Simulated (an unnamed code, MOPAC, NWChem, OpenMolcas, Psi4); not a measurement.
## C2H3F2 (SMILES [CH2]C(F)F): methods side by side

The runs start from one conformer, not always the lowest.

C2H3F2, doublet, SMILES `[CH2]C(F)F`. Each level relaxes the structure for itself.

Quantity: the zero-point energy at each level's own minimum, in kJ/mol. The values are calculated.

```csv
level,kind,program,value (kJ/mol)
AM1,semi-empirical,MOPAC,124.1
PM3,semi-empirical,MOPAC,119.0
PM6,semi-empirical,MOPAC,112.8
PM7,semi-empirical,MOPAC,115.2
UHF/3-21G,Hartree–Fock,NWChem,128.4
UHF/6-31G* (Cartesian functions),Hartree–Fock,OpenMolcas,129.3
U-r2SCAN-D4/def2-SVP (density fitting),meta-GGA,Psi4,118.8
UB3LYP/6-31G* (spherical functions),global hybrid,NWChem,120.0
UPBE0-D4/def2-TZVP,global hybrid,unnamed code,119.3
```

Harmonic and unscaled. The values span 112.8 to 129.3 kJ/mol.
